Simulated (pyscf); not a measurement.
Single points on ωB97X-D3(BJ)/def2-SVP structures (PySCF, gas phase).

Problem. H₃C–GaH₂ + NH₃ -> H₃C–GaH–NH₂ + H₂
Surface: singlet. Broken: Ga–H, H–N. Formed: Ga–N, H–H. Give ΔE‡ and ΔE from ωB97M-D3(BJ)/def2-TZVP, relative to the separated reactants.

Solution. ΔE‡ = 0.68 eV, ΔE = -0.32 eV. Zero-point energy shifts the barrier by -0.01 eV. It is a four-centre exchange, with an imaginary mode of 1352i cm⁻¹. On the reactant side the descent ends in an adduct with a Ga–N contact (not fully relaxed), 1.02 eV under the separated species and 1.62 eV under the saddle at ωB97X-D3(BJ)/def2-TZVP. What is counted as formed (Ga–N) is already present as a longer contact in the reactant adduct; forming that adduct is a step of its own. At the saddle there is also a short Ga–H contact that neither side keeps. This is the saddle that the search found; another between the same sides may lie lower. Elements up to Kr have no core potential and no relativistic terms here.
